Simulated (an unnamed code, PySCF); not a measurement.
Molecule: C2H7O2Si, charge 0, multiplicity 2. It need not be the lowest isomer of its formula. SMILES: [SiH2](OC)O[CH2]
Coordinates optimised at B3LYP-D3(BJ)/def2-TZVP (unnamed code):
```
Si
O 1 1.6335
C 2 1.4223 1 124.56
H 3 1.0892 2 107.98 1 169.42
H 3 1.0925 4 109.04 2 -120.38
H 3 1.0943 4 108.79 5 -118.66
O 1 1.6588 2 112.33 3 60.42
C 7 1.3567 1 125.80 2 60.84
H 8 1.0790 7 115.58 1 173.32
H 8 1.0826 9 122.32 7 161.08
H 1 1.4742 2 105.13 3 -179.66
H 1 1.4754 11 114.07 2 -122.81
```
Charge 0, spin multiplicity 2.


Quantity: enthalpy of formation at 298 K (from the atomisation energy, B3LYP-D3(BJ)/def2-TZVP harmonic zero-point and thermal terms from PySCF, and the atoms' enthalpies of formation in the G2/97 table, which holds older values for B and Si; no spin-orbit terms, and no core term in the frozen-core levels), in kcal/mol. Correlated levels leave the core frozen unless marked. Open shells are spin-unrestricted. Spin-orbit coupling is left out. Non-relativistic. The coupled-cluster limit lacks core correlation, which all-electron functionals hold. CBS marks a two-point X^-3 extrapolation of the correlation energy; Hartree-Fock from the larger set.

```
level                               program  enthalpy of formation at 298 K (kcal/mol)
---------------------------  --------------  -----------------------------------------
HF/cc-pV(Q+d)Z                      unnamed                                      194.0
PBE0/def2-SVP                       unnamed                                      -79.7
PBE0-D3(BJ)/def2-TZVP       unnamed + dftd3                                      -84.8
LC-wPBE-D4/def2-TZVPD       unnamed + dftd4                                      -90.6
LC-wPBE/def2-TZVPD                  unnamed                                      -84.9
B2GP-PLYP-D3(BJ)/def2-TZVPD  unnamed + dftd3                                      -76.4
B2PLYP-D3(BJ)/def2-TZVPD    unnamed + dftd3                                      -79.6
```

### Question
What does CCSD(T)/CBS(cc-pV(T+d)Z,cc-pV(Q+d)Z) (unnamed code) give?

### Answer
-90.3 kcal/mol, so B2PLYP-D3(BJ)/def2-TZVPD differs from it by 10.7 kcal/mol.
